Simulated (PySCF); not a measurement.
Methyl propiolate, C4H4O2.
Numbering: `[CH:1]#[C:2][C:3](=[O:4])[O:5][CH3:6]` (hydrogens: H7 on C1; H8, H9, H10 on C6)

Computed with TDDFT PBE0/def2-SVPD, vertical, gas phase, core orbitals frozen in the response (PySCF). Isolated species at its PBE0-D3(BJ)/def2-SVP geometry (one conformer only). Torsions of this conformer, `[CH:1]#[C:2][C:3](=[O:4])[O:5][CH3:6]`: C2–C3–O5–C6 180°.

Computed states:

```tsv
state	E (eV)	f
S1	4.92	0.0000
S2	5.78	0.0002
S3	6.11	0.082
S4	6.90	0.092
S5	7.03	0.0001
S6	7.68	0.0003
S7	7.91	0.078
S8	8.10	0.036
S9	8.37	0.0014
S10	8.46	0.050
```

Broadening: Gaussians 0.4 eV wide at half height, area fixed by f = 4.319×10⁻⁹ ∫ε dν̃. The width is an assumption, not a result. The curve ends short of the highest state used, and states not computed would add to its high-energy end.

Task: Give the broadened spectrum and its maxima.

Result: 
λ (nm), ε (L mol⁻¹ cm⁻¹) and a bar:
```
    157.8       5931 #############################
    162.3       1584 ########
    166.7        165 #
    171.2        833 ####
    175.6       4008 ###################
    180.1       6213 ##############################
    184.5       3556 #################
    189.0        991 #####
    193.4       1200 ######
    197.9       3568 #################
    202.3       5483 ##########################
    206.8       4487 ######################
    211.2       2132 ##########
    215.7        614 ###
    220.1        123 #
    224.6         18 
    229.0          2 
    233.5          0 
    237.9          0 
    242.3          1 
    246.8          1 
    251.2          1 
    255.7          1 
    260.1          1 
    264.6          1 
    269.0          0 
    273.5          0 
    277.9          0 
    282.4          0 
    286.8          0
```

Maxima: 203 nm (6.10 eV), ε about 5500, made up of S3 (100%); 180 nm (6.90 eV), ε about 6200, made up of S4 (100%) (ε in L mol⁻¹ cm⁻¹; maxima over ε = 5, shares over 10%). At its high-energy end, 7.86 eV, the curve is still rising (ε about 6000, from S7 and S8).

Task: Coming from long wavelengths, where does ε first pass 100 L mol⁻¹ cm⁻¹?

Result: At about 221 nm (5.62 eV), 0.70 eV above S1.

Task: On this curve, what absorbance would a 10⁻⁵ mol/L sample give at 248 nm over a 1 cm path?

Result: 248 nm is 4.999 eV, where ε is about 1.2 L mol⁻¹ cm⁻¹, so A = ε c l ≈ 1.2e-05 (Beer–Lambert, with the gas-phase spectrum and the assumed width).

Task: What would ε be at 6.90 eV, the highest of these maxima, with half the width (0.2 eV)?

Result: About 12500 L mol⁻¹ cm⁻¹ against 6240, a factor of about 2.00; a lone state at its own centre would give exactly 2.

All these states lie below the vertical ionisation energy of 10.56 eV (ΔSCF).

The TDDFT PBE0/def2-SVPD run behind this (10 atoms in its input) took 1.8 min of wall time on one thread (processor not recorded).
